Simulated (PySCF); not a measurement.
Gas-phase reaction: 2 Al(CH3)2F + 2 C3H4 (allene) = 2 AlH(CH3)2 + 2 CF + C4H6 (cyclic)

Method: PySCF energies plus ideal-gas RRHO corrections (1 bar). † marks an energy on the PBE0/def2-TZVP geometry and frequencies; other levels use their own. 6-31G* has spherical d functions here. Open shells (unrestricted): CF (multiplicity 2); the rest are closed-shell singlets. Spin-orbit splitting is ignored; it lowers the true energy and changes the entropy of CF. Al(CH3)2F, AlH(CH3)2: computed as isolated molecules; such fragments, hydroxides, amides, oligomers or adducts are transient or little studied in the gas.

HF/6-31G* gives ΔH°(298 K) = 981 kJ.

Task: What do PBE0/def2-QZVP†, PBE/def2-SVP, PBE/def2-TZVP† give?

Result: PBE0/def2-QZVP†: 1173 kJ; PBE/def2-SVP: 1161 kJ; PBE/def2-TZVP†: 1186 kJ. For scale, ΔH°(298 K) is 981 kJ at this level, 1168 kJ at ωB97M-V/def2-TZVP†, and runs from 981 to 1263 kJ over the 19 levels computed († marks an energy on the PBE0/def2-TZVP geometry).
